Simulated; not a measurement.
H2O2, triplet, at the geometry of the source list (a higher spin typed on purpose: for a closed-shell molecule this is an excited state), atoms displaced at random by about 0.08 Å a coordinate; HF/6-31G, gradient.

The program was given this input:
Input:
```yaml
crystal:
  periodic: [false, false, false]
  atoms:
    - {symbol: O, position_ang: [-0.73276144, 0.01514274, 0.26629753]}
    - {symbol: O, position_ang: [0.66022269, 0.12768477, -0.35355548]}
    - {symbol: H, position_ang: [-1.19750614, -0.07210951, -0.52244127]}
    - {symbol: H, position_ang: [1.21705499, 0.07006116, 0.46433460]}
basis:
  gaussian:
    orbitals: 6-31G
hamiltonian:
  xc: hf
magnetization: {spin_polarized: true, initial_magnetization: 2}
output: {forces: true}
```

The log (banner, timings and long lists left out):

```
Functional definition: HF
217 factors; integrals over basis functions are off by at most 3.3e-4 eV
mean field evaluation 1: about -4096.9240 eV, gradient 1.5e1 eV
mean field evaluation 2: about -4096.9452 eV, gradient 1.5e1 eV
mean field evaluation 4: about -4098.0709 eV, gradient 1.9e0 eV
mean field evaluation 8: about -4098.1014 eV, gradient 1.8e-1 eV
mean field evaluation 16: about -4098.2228 eV, gradient 2.3e-1 eV
mean field evaluation 32: about -4098.1553 eV, gradient 2.7e-1 eV
mean field evaluation 64: about -4097.7339 eV, gradient 1.8e0 eV
mean field evaluation 96: about -4098.0994 eV, gradient 4.2e-5 eV
mean field -4098.22622199 eV, -150.6070357807 hartree, gradient 1.4e-5 eV, S^2 2.026782; 5 other end points of the search recorded, 0 dependent functions left out
the calculation of the forces begins
reference -4098.22622199 eV, -150.6070357807 hartree; 10, 8 occupied and 12, 14 virtual orbitals, 217 factors
Total energy: -4098.22622199 eV, -150.6070357807 hartree
Atom 0 at    -0.732761     0.015143     0.266298 Å, force    -9.443755    -0.784482     6.259470 eV/Å
Atom 1 at     0.660223     0.127685    -0.353555 Å, force    11.578845     0.648081    -3.263768 eV/Å
Atom 2 at    -1.197506    -0.072110    -0.522441 Å, force    -1.609468    -0.101859    -1.812181 eV/Å
Atom 3 at     1.217055     0.070061     0.464335 Å, force    -0.525622     0.238261    -1.183520 eV/Å
Dipole moment:     0.278892    -0.044072    -0.080197 e Å
```
